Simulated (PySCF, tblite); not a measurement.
Isomers of C5H10N (doublet state). All values are computed: GFN2-xTB (tblite) harmonic vibrations without scaling, gas phase. Errors from tens to a few hundred cm⁻¹ against measured bands are possible. One conformer each. Open shells enter through the occupations alone, without spin polarisation, and single modes of such species can be off by tens of per cent.

Electronic energies: B3LYP/pcH-1 single points on the GFN2-xTB geometries (PySCF, gas phase).

| SMILES | electronic energy, lowest = 0 (kJ/mol) |
| --- | --- |
| CC[C]1CCN1 | 81.3 |
| C[C@@H]1CC[CH]N1 | 0.0 |
| CCN1C[CH]C1 | 146.1 |
| CN1[CH]CCC1 | 21.9 |

**Question.** How do GFN2-xTB zero-point energies change the relative energies?

**Answer.** 
| SMILES | ZPE (kJ/mol) | of it from modes above 1550 cm⁻¹ | electronic (kJ/mol) | with ZPE, lowest = 0 (kJ/mol) | lowest mode (cm⁻¹) | rings |
| --- | --- | --- | --- | --- | --- | --- |
| C[C@@H]1CC[CH]N1 | 368.1 | 180.6 | 0.0 | 0.0 | 134 | 1 |
| CN1[CH]CCC1 | 366.9 | 176.6 | 21.9 | 20.6 | 126 | 1 |
| CC[C]1CCN1 | 366.7 | 179.3 | 81.3 | 79.9 | 40 | 1 |
| CCN1C[CH]C1 | 362.0 | 176.1 | 146.1 | 140.0 | 102 | 1 |

The zero-point energies span 6.1 kJ/mol, from `CCN1C[CH]C1` to `C[C@@H]1CC[CH]N1`. The order is unchanged.

**Question.** And how do the electronic energies of GFN2-xTB itself compare?

**Answer.** `C[C@@H]1CC[CH]N1` 7.8; `CN1[CH]CCC1` 0.0; `CC[C]1CCN1` 84.1; `CCN1C[CH]C1` 117.5 kJ/mol, lowest = 0. Against the energies above, taken from the same isomer `C[C@@H]1CC[CH]N1`, the largest difference is 36.4 kJ/mol.

**Question.** What do entropy and thermal enthalpy add at 298.15 K and 1 bar (rigid rotor, harmonic oscillator, one conformer each)?

**Answer.** 
```json
{"SMILES": "C[C@@H]1CC[CH]N1", "point group": "C1", "symmetry number": "1", "S (J/(mol K))": "333.0", "H − H(0) (kJ/mol)": "19.67", "ZPE + H − H(0) − TS (kJ/mol)": "288.5"}
{"SMILES": "CN1[CH]CCC1", "point group": "C1", "symmetry number": "1", "S (J/(mol K))": "336.0", "H − H(0) (kJ/mol)": "19.95", "ZPE + H − H(0) − TS (kJ/mol)": "286.7"}
{"SMILES": "CC[C]1CCN1", "point group": "C1", "symmetry number": "1", "S (J/(mol K))": "350.7", "H − H(0) (kJ/mol)": "20.83", "ZPE + H − H(0) − TS (kJ/mol)": "283.0"}
{"SMILES": "CCN1C[CH]C1", "point group": "C1", "symmetry number": "1", "S (J/(mol K))": "340.2", "H − H(0) (kJ/mol)": "20.35", "ZPE + H − H(0) − TS (kJ/mol)": "281.0"}
```

S holds R ln(2S + 1) for the spin.

Wall times with 16 atoms in the input: PySCF (4 runs), 35 s to 1.7 min each. They ran on one thread of Arm Neoverse V2 or Intel Xeon at 2.5 GHz. Each time covers all that its run computed. The hosts were shared with other jobs, which can slow a run.
